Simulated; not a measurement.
Job for the program: R-CCSD(T)/aug-cc-pVDZ on CH4 (SMILES C) with ghost functions, monomers drawn apart or pushed together.

Input:
```yaml
crystal:
  periodic: [false, false, false]
  atoms:
    - {symbol: C, position_ang: [-0.20440649, -0.04430182, -0.29071696]}
    - {symbol: H, position_ang: [0.37230030, -0.09913342, -1.21308321]}
    - {symbol: H, position_ang: [-0.75803661, 0.89371268, -0.26659162]}
    - {symbol: H, position_ang: [-0.90208411, -0.88016963, -0.25156153]}
    - {symbol: H, position_ang: [0.46781400, -0.09127708, 0.56443765]}
basis:
  gaussian:
    orbitals: aug-cc-pVDZ
    ghost_atoms:
      - {symbol: C, position_ang: [1.40812778, -0.05141701, 3.35947556]}
      - {symbol: C, position_ang: [0.11808533, 0.02581629, 3.21619068]}
      - {symbol: C, position_ang: [-1.17081450, 0.10297435, 3.06686950]}
      - {symbol: H, position_ang: [1.90660193, -1.00809167, 3.46572468]}
      - {symbol: H, position_ang: [2.02666853, 0.83855234, 3.37814279]}
      - {symbol: H, position_ang: [-1.62219341, 0.08600307, 2.08175280]}
      - {symbol: H, position_ang: [-1.83279429, 0.18674658, 3.92097752]}
magnetization: {spin_polarized: false}
correlation: {method: ccsd_t, electrons: outside_noble_gas}
scf: {lower_state_search: off}
```

Task: Predict the final total energy.

Result: -40.3962 hartree (reference determinant -40.1999, T1 diagnostic 0.007).

Task: How many basis functions does it have, and what does it roughly cost on one machine?

Result: 164 functions; about 22 core-seconds (a rough figure).
